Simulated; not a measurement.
The same path of AlClH4O (7 atoms, charge 0, multiplicity 1) was run twice with different band settings. Lost on the way: Al1–H2, O5–H7. Made: H2–H7.

Level of theory: RKS PBE0-D4/def2-SVP.

Relaxed end points:

```xyz
7
Properties=species:S:1:pos:R:3
Al 0.053 0.037 0.113
H 0.040 0.710 1.557
Cl 1.823 0.369 -1.034
H -1.280 -0.210 -0.724
O 0.289 -1.859 0.716
H -0.372 -2.501 0.427
H 0.491 -2.024 1.646
```

```xyz
7
Properties=species:S:1:pos:R:3
Al 0.072 -0.621 -0.268
H 0.358 0.278 1.853
Cl 1.782 0.483 -0.796
H -1.354 0.019 -0.454
O 0.326 -2.254 0.132
H -0.348 -2.927 0.228
H 0.207 -0.457 2.006
```

Common settings: movable images 7; climbing image yes; spring 5.0 eV/Å²; optimiser quadratic models (default); start path through a guess of the saddle point; force threshold 0.05 eV/Å; end points relaxed.

| run | iteration limit |
| --- | --- |
| 1 | 60 |
| 2 | 10 |

Task: What does each run give, and how far can it be trusted?

Result: Run 1: converged after 8 iterations, highest image 0.723 eV above the first end. A vibrational analysis at the climbing image gives one clearly imaginary mode, 1201i cm⁻¹: a first-order saddle point.
Run 2: converged after 8 iterations, highest image 0.723 eV above the first end. Another band between the same ends (7 images) ends at a top of the same energy, where a vibrational analysis finds 1 clearly imaginary mode.
The orbitals stay closed-shell, which can raise the energy where a bond breaks towards radicals; this wasn't checked here.

Wall-clock times: PBE0-D4/def2-SVP relaxation (2 runs, 7 atoms), 26 to 29 s each; PBE0-D4/def2-SVP vibrational analysis, 61 s; PBE0-D4/def2-SVP path search (2 runs, 7 atoms), 2.2 min each. They ran on one thread of Arm Neoverse V1. The times give a sense of scale, and aren't a controlled comparison. The hosts were shared, and the program was a development build.
